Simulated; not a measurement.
Input file for the program: R-wB97X-V/def2-TZVPP on C3H4 (SMILES C=C=C).

Input:
```yaml
crystal:
  periodic: [false, false, false]
  atoms:
    - {symbol: C, position_ang: [1.29484636, 0.02553445, -0.13912483]}
    - {symbol: C, position_ang: [-0.00000000, -0.00000000, 0.00000000]}
    - {symbol: C, position_ang: [-1.29484636, -0.02553445, 0.13912483]}
    - {symbol: H, position_ang: [1.80222469, -0.69858414, -0.76740429]}
    - {symbol: H, position_ang: [1.89545445, 0.77150260, 0.37010697]}
    - {symbol: H, position_ang: [-1.93849886, 0.53391182, -0.53113401]}
    - {symbol: H, position_ang: [-1.75918028, -0.60683027, 0.92843134]}
basis:
  gaussian:
    orbitals: def2-TZVPP
hamiltonian:
  xc: {name: wB97X-V}
accuracy: high
phonons: {}
scf: {lower_state_search: off}
```

The head of its log:

```
WARN dft: RAYON_NUM_THREADS=4 ignored (pool sized by the plan → 4); use --threads N
Functional definition: wB97X-V
these checks for a lower state are left out or cut short: stability, starts, cluster_reference, orbital_swaps, neighbouring_geometries, increment
integrals: 0.38 GiB planned
2751 factors; integrals over basis functions are off by at most 1.9e-9 eV
integrals: 0.63 GiB planned
361 factors; integrals over basis functions are off by at most 9.9e-10 eV
mean field: 1.19 GiB planned
mean field evaluation 1: about -3171.8570 eV, gradient 3.3e1 eV
mean field evaluation 2: about -3173.6874 eV, gradient 1.9e1 eV
```

**Question.** Give the final energy of this run.

**Answer.** -116.6602 hartree.
